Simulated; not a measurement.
Input:

Input:
```yaml
crystal:
  periodic: [false, false, false]
  atoms:
    - {symbol: C, position_ang: [0.00294306, 1.39046446, 0.00403829]}
    - {symbol: C, position_ang: [1.20564233, 0.69266801, 0.00734657]}
    - {symbol: C, position_ang: [1.20269927, -0.69779645, 0.00330827]}
    - {symbol: C, position_ang: [-0.00294306, -1.39046446, -0.00403829]}
    - {symbol: C, position_ang: [-1.20564233, -0.69266801, -0.00734657]}
    - {symbol: C, position_ang: [-1.20269927, 0.69779645, -0.00330827]}
    - {symbol: H, position_ang: [0.00523441, 2.47302785, 0.00718236]}
    - {symbol: H, position_ang: [2.14431017, 1.23195330, 0.01306633]}
    - {symbol: H, position_ang: [2.13907575, -1.24107455, 0.00588397]}
    - {symbol: H, position_ang: [-0.00523441, -2.47302785, -0.00718236]}
    - {symbol: H, position_ang: [-2.14431017, -1.23195330, -0.01306633]}
    - {symbol: H, position_ang: [-2.13907575, 1.24107455, -0.00588397]}
basis:
  gaussian:
    orbitals: def2-TZVPD
hamiltonian:
  xc: {name: SVWN5}
total_charge: 1
magnetization: {spin_polarized: true, initial_magnetization: 1}
```

Task: Predict the final energy.

Result: -229.82934 Eh (SVWN5/def2-TZVPD). The basis has 276 functions.

This state (charge 1, doublet) is run at the relaxed geometry of the species with charge 0 and multiplicity 1.
